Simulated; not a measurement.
## Zinc-blende CuI: smallest direct gap on the k points sampled by level of theory

No measured gap is used here.

Hartree–Fock is at the measured cell (27.60 Å³/atom), and each other level is at its own relaxed cell (PBEsol-D3(BJ) 25.15, r²SCAN+rVV10 26.72, LC-ωPBE 26.90 Å³/atom).

Q: Put these levels in order of the smallest direct gap on the k points sampled that they give for zinc-blende CuI, smallest first: Hartree–Fock, LC-ωPBE, PBEsol-D3(BJ), r²SCAN+rVV10.

A: PBEsol-D3(BJ) (1.29 eV), r²SCAN+rVV10 (1.68 eV), LC-ωPBE (7.35 eV), Hartree–Fock (9.87 eV)

Computed values are for a static lattice. Spin–orbit coupling is included only where a level's name says +SOC; with heavier elements it mostly lowers gaps and can invert bands.  Values are at the level's own relaxed cell; Hartree–Fock at the measured cell. Cutoffs and k meshes differ between the levels. The program's density-functional and Hartree–Fock values are scalar-relativistic unless marked +SOC, with PAW data made under PBE.
